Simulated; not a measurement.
C3H7NS can be A, `C/N=C(\C)S`, or B, `CNCC=S`.

Program: an electronic-structure code. Geometries: PBE0-D4/def2-TZVP. ΔE: electronic, gas phase. CCSD(T)/CBS adds triple-zeta CCSD(T) − MP2 to the extrapolated MP2 energy (def2 sets, frozen cores). Functionals use def2-TZVPP. B3LYP here is the variant with VWN-RPA as its local correlation; programs differ in this. Each species was taken in one conformer, which may not be the lowest.

Question: Which isomer does CCSD(T)/CBS put lower? Give the gap. (Estimate.)

Answer: the program gave: A, by 12.2 kcal/mol.

Question: Give E(B) − E(A) in kcal/mol with B3LYP-D4, B2PLYP, HF/def2-TZVPP, B3LYP, MP2/def2-TZVPP, CCSD/def2-TZVPP, ωB97M-V. (An estimate is asked.)

Answer: Computed: B3LYP-D4 14.2, B2PLYP 13.3, HF/def2-TZVPP 11.5, B3LYP 13.6, MP2/def2-TZVPP 13.2, CCSD/def2-TZVPP 12.1, ωB97M-V 13.4. None reverses the order clearly.

Largest T1 diagnostic: 0.014.

In def2-TZVPP, CCSD(T) changes the Hartree–Fock value by +0.8 kcal/mol (the triples alone add +0.3 kcal/mol) and MP2 changes it by +1.7 kcal/mol. From PBE to PBE0 (25 % exact exchange), in def2-TZVPP and without D4, E(B) − E(A) moves by −1.0 kcal/mol.

Wall-clock times of runs on species here (12 atoms): PBE0-D4/def2-TZVPP single point (2 runs), 2.2 to 3.1 s each; CCSD(T)/def2-TZVPP single point (2 runs), 1.8 to 3 min each. They ran on 4 threads of Arm Neoverse V1 or Intel Xeon Platinum 8488C. The hosts were shared, so the times are rough. The program was a development build.
